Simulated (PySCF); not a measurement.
## Simulated absorption spectrum

Compound: C3H6O2.
SMILES with atom numbers: `[OH:1][CH:2]1[CH2:3][O:4][CH2:5]1` (hydrogens: H6 on O1; H7 on C2; H8, H9 on C3; H10, H11 on C5)

Cartesian coordinates in Å at the PBE0-D3(BJ)/def2-SVP level; atoms count from 1:
```xyz
11
C3H6O2 angstrom
O     -0.7396    1.6035    0.4443
C      0.0163    0.4532    0.5927
C      1.2120    0.1911   -0.3383
O      0.7553   -1.1296   -0.6091
C     -0.4936   -0.8837    0.0283
H     -0.9859    1.6881   -0.4840
H      0.2856    0.3885    1.6575
H      1.1990    0.8417   -1.2368
H      2.2255    0.2121    0.0968
H     -0.7725   -1.6773    0.7420
H     -1.3245   -0.7494   -0.6941
```

Computed with PySCF 2.14.0, density-fitted response routines, TDDFT PBE0/def2-SVPD, vertical, gas phase, core orbitals frozen in the response.

Computed states:

```json
{"state": "S1", "E (eV)": "6.87", "f": "0.039"}
{"state": "S2", "E (eV)": "7.05", "f": "0.0014"}
{"state": "S3", "E (eV)": "7.13", "f": "0.021"}
{"state": "S4", "E (eV)": "7.55", "f": "0.014"}
{"state": "S5", "E (eV)": "7.80", "f": "0.0002"}
{"state": "S6", "E (eV)": "7.83", "f": "0.017"}
{"state": "S7", "E (eV)": "8.00", "f": "0.0069"}
{"state": "S8", "E (eV)": "8.19", "f": "0.0044"}
{"state": "S9", "E (eV)": "8.41", "f": "0.0089"}
{"state": "S10", "E (eV)": "8.53", "f": "0.0059"}
```

Broadening: Gaussians 0.3 eV wide at half height, area fixed by f = 4.319×10⁻⁹ ∫ε dν̃. The cross-section is σ = 3.8235×10⁻²¹ ε cm², given in Mb (10⁻¹⁸ cm²). The width is an assumption, not a result. The curve ends short of the highest state used, and states not computed would add to its high-energy end.

(1) Give the broadened spectrum and its maxima.

(2) Coming from long wavelengths, where does ε first pass 100 L mol⁻¹ cm⁻¹?

(3) On this curve, what absorbance would a 10⁻³ mol/L sample give at 193 nm over a 1 cm path?

Answers

(1) 
(E (eV), σ (Mb)): (6.42, 0.03), (6.47, 0.10), (6.52, 0.30), (6.58, 0.99), (6.63, 2.25), (6.68, 4.39), (6.73, 7.35), (6.78, 10.60), (6.84, 13.67), (6.89, 14.69), (6.94, 14.29), (6.99, 13.08), (7.04, 11.74), (7.10, 10.24), (7.15, 8.83), (7.20, 7.12), (7.25, 5.30), (7.30, 3.84), (7.36, 3.10), (7.41, 3.40), (7.46, 4.21), (7.51, 5.07), (7.56, 5.64), (7.62, 5.90), (7.67, 6.09), (7.72, 6.47), (7.77, 7.00), (7.82, 7.36), (7.88, 7.19), (7.93, 6.53)

Maxima: 180 nm (6.90 eV), ε about 3800, made up of S1 (89%); 158 nm (7.84 eV), ε about 1900, made up of S6 (80%) and S7 (14%) (ε in L mol⁻¹ cm⁻¹; maxima over ε = 5, shares over 10%).

(2) At about 190 nm (6.53 eV), 0.34 eV below S1.

(3) 193 nm is 6.424 eV, where ε is about 7.5 L mol⁻¹ cm⁻¹, so A = ε c l ≈ 0.0075 (Beer–Lambert, with the gas-phase spectrum and the assumed width).

All these states lie below the vertical ionisation energy of 9.88 eV (ΔSCF).

Hardware: x86-64 server, one thread, shared host. Cost: 43 s wall.

One conformer stands for the species.
